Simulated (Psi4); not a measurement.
**HF/6-31+G(d,p) (spherical functions, sweep point 5) run of C2H7Al (SMILES [CH3][AlH][CH3])**

Aim: the vertical ionisation energy of C2H7Al at HF/6-31+G** (spherical functions, sweep point 5), from 2 runs. 

Program for the calculation: Psi4 1.11.

### Step 1. The structure to begin with

C2H7Al: 10 atoms, total charge 0, spin state singlet. SMILES: `[CH3][AlH][CH3]`. The shape is that of a PBE0-D4/def2-TZVP optimisation.

Bond lengths: C1–Al2 1.954 Å, Al2–C3 1.954 Å, C1–H4 1.095 Å, C1–H5 1.092 Å, C1–H6 1.096 Å, Al2–H7 1.595 Å, C3–H8 1.093 Å, C3–H9 1.095 Å, C3–H10 1.096 Å. Some angles: C1–Al2–C3 121.2°, C1–Al2–H7 120.2°, C3–Al2–H7 118.5°, Al2–C1–H4 111.1°, Al2–C1–H5 113.4°, Al2–C1–H6 110.4°, Al2–C3–H8 113.4°, Al2–C3–H9 111.0°, Al2–C3–H10 110.5°, H4–C1–H5 108.0°.

### Step 2. A single-point energy at HF/6-31+G(d,p) (spherical functions, sweep point 5)

calc.dat reads:

```
memory 1.6 GB

molecule molecule1 {
  0 1
  C     -1.219100     0.923600    -0.783300
  Al     0.496800     0.021800    -0.536400
  C      0.903900    -0.949000     1.109700
  H     -2.054000     0.233200    -0.621200
  H     -1.337000     1.368500    -1.773800
  H     -1.340300     1.723700    -0.043600
  H      1.605700     0.078800    -1.681200
  H      0.069000    -0.980000     1.814000
  H      1.201900    -1.980900     0.894300
  H      1.756300    -0.490900     1.624500
  symmetry c1
}

set basis 6-31+G**
set reference rhf
set puream true
set scf_type pk

energy_value, wavefunction = energy("scf", return_wfn=True)
print_variables()
```

On the command line:

```console
$ psi4 calc.dat calc.out -n 1
```

calc.out:

```text
[...]
  Running in c1 symmetry.
[...]
  Nuclear repulsion =   96.450436935966493
[...]
  Multiplicity = 1
[...]
  Nalpha       = 16
  Nbeta        = 16
[...]
    Number of basis functions: 93
[...]
   @RHF iter   1:  -321.57097939920425   -9.48929e-01   5.52536e-03 ADIIS/DIIS
[...]
   @RHF iter   7:  -321.72255866745923   -3.84614e-08   2.92486e-07 DIIS
[...]
    Orbital Energies [Eh]
    ---------------------
    Doubly Occupied:
       1A    -58.437961     2A    -11.190219     3A    -11.189874
       4A     -4.866085     5A     -3.181381     6A     -3.177687
       7A     -3.177291     8A     -0.921874     9A     -0.910482
      10A     -0.545386    11A     -0.537598    12A     -0.532720
      13A     -0.530748    14A     -0.527875    15A     -0.404956
      16A     -0.396912
[...]
  @RHF Final Energy:  -321.72255866745923
   => Energetics <=
    Nuclear Repulsion Energy =             96.4504369359664935
    One-Electron Energy =                -635.2879139741280596
    Two-Electron Energy =                 217.1149183707022985
    Total Energy =                       -321.7225586674592250
[...]
 Multipole Moments:
 ------------------------------------------------------------------------------------
     Multipole            Electronic (a.u.)      Nuclear  (a.u.)        Total (a.u.)
 ------------------------------------------------------------------------------------
 L = 1.  Multiply by 2.5417464519 to convert [e a0] to [Debye]
 Dipole X            :          1.3277522           -1.4775832           -0.1498310
 Dipole Y            :          0.0788073           -0.0876992           -0.0088919
 Dipole Z            :         -1.5483564            1.7012199            0.1528635
 Magnitude           :                                                    0.2142327
[...]
```

It took 4.8 s on 1 thread of Intel Xeon Platinum 8259CL at 2.50GHz (Skylake/Cascade Lake), shared host; peak memory 0.33 GiB.

### Step 3. The doublet cation, same level

input.inp reads:

```
memory 1600 mb

molecule {
  1 2
  C     -1.219100     0.923600    -0.783300
  Al     0.496800     0.021800    -0.536400
  C      0.903900    -0.949000     1.109700
  H     -2.054000     0.233200    -0.621200
  H     -1.337000     1.368500    -1.773800
  H     -1.340300     1.723700    -0.043600
  H      1.605700     0.078800    -1.681200
  H      0.069000    -0.980000     1.814000
  H      1.201900    -1.980900     0.894300
  H      1.756300    -0.490900     1.624500
  symmetry c1
}

set basis 6-31+G**
set reference uhf
set puream true
set scf_type pk
set maxiter 100

energy('scf')
```

On the command line:

```console
$ psi4 -n 1 input.inp input.out
```

input.out:

```text
[...]
  Running in c1 symmetry.
[...]
  Nuclear repulsion =   96.450436935966493
[...]
  Multiplicity = 2
[...]
  Nalpha       = 16
  Nbeta        = 15
[...]
    Number of basis functions: 93
[...]
   @UHF iter   1:  -321.19861006680554   -5.76559e-01   5.16501e-03 ADIIS/DIIS
[...]
   @UHF iter  13:  -321.35906555272095   -1.61989e-07   9.64743e-07 DIIS
[...]
   @S^2 Observed:                7.883516026E-01
[...]
    Orbital Energies [Eh]
    ---------------------
    Alpha Occupied:
       1A    -58.710296     2A    -11.405372     3A    -11.404816
       4A     -5.136386     5A     -3.453471     6A     -3.449330
       7A     -3.445080     8A     -1.133425     9A     -1.119406
      10A     -0.900084    11A     -0.744414    12A     -0.736621
      13A     -0.733208    14A     -0.728806    15A     -0.693530
      16A     -0.624490
    Alpha Virtual:
      17A     -0.140692    18A     -0.098204    19A     -0.077749
      20A     -0.072845    21A     -0.040431    22A     -0.019771
      23A     -0.001350    24A      0.002655    25A      0.005881
[...]
  @UHF Final Energy:  -321.35906555272095
   => Energetics <=
    Nuclear Repulsion Energy =             96.4504369359664935
    One-Electron Energy =                -627.8065396395353446
    Two-Electron Energy =                 209.9970371508478593
    Total Energy =                       -321.3590655527209492
  UHF NO Occupations:
  HONO-2 :   14  A 1.9949981
  HONO-1 :   15  A 1.9860790
[...]
 Multipole Moments:
 ------------------------------------------------------------------------------------
     Multipole            Electronic (a.u.)      Nuclear  (a.u.)        Total (a.u.)
 ------------------------------------------------------------------------------------
 L = 1.  Multiply by 2.5417464519 to convert [e a0] to [Debye]
 Dipole X            :          2.3205088           -1.4775832            0.8429256
 Dipole Y            :          0.1246241           -0.0876992            0.0369249
 Dipole Z            :         -2.5623773            1.7012199           -0.8611574
 Magnitude           :                                                    1.2056032
[...]
```

Run time: 5.7 s. Hardware: 1 thread of Intel Xeon Platinum 8259CL at 2.50GHz (Skylake/Cascade Lake), shared host; peak memory 0.33 GiB.

### Step 4. Results

Level: HF/6-31+G** (spherical functions, sweep point 5).

```
                                          quantity          value
                      singlet C2H7Al: total energy  -321.72256 Eh
                     singlet C2H7Al: dipole moment         0.54 D
                       singlet C2H7Al: HOMO energy      -10.80 eV
                       singlet C2H7Al: LUMO energy        1.26 eV
                     singlet C2H7Al: HOMO–LUMO gap       12.06 eV
                      doublet cation: total energy  -321.35907 Eh
doublet cation: HOMO energy (highest over α and β)      -15.40 eV
 doublet cation: LUMO energy (lowest over α and β)       -8.82 eV
                              doublet cation: ⟨S²⟩          0.788
vertical ionisation energy (to the doublet cation)       9.891 eV
```

**Reading.** The vertical ionisation energy comes to 9.89 eV (954 kJ/mol). The negative HOMO energy of the first species, 10.80 eV, lies 0.91 eV above that difference.
